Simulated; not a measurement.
S2, SMILES `S=S` (charge 0, multiplicity 1). This is the lowest singlet, an excited state: the ground state of S2 is a triplet. The singlet shares two electrons between the two π* orbitals and needs two configurations, while the closed-shell HF reference puts both electrons in one of them.

Z-matrix (Å, degrees):
```
S
S 1 1.9055
```
Charge 0, multiplicity 1.

Frozen-core energies in 6-31g from the program at a geometry from B3LYP-D3(BJ)/def2-TZVP; the HF reference has <S^2> = 0.00 and the T1 diagnostic is 0.011.

| level | energy (Ha) |
|---|---|
| HF | -794.89006 |
| MP2 | -795.00810 |
| CCSD | -795.01829 |
| CCSD(T) | -795.02217 |

Q: Estimate the energies of full CI, and give each level's error against full CI.

A: 
```csv
level,energy (Ha),error against full CI (mHa)
MP2,-795.00810,19.77
CCSD,-795.01829,9.58
CCSD(T),-795.02217,5.70
full CI,-795.02787,0.00
```
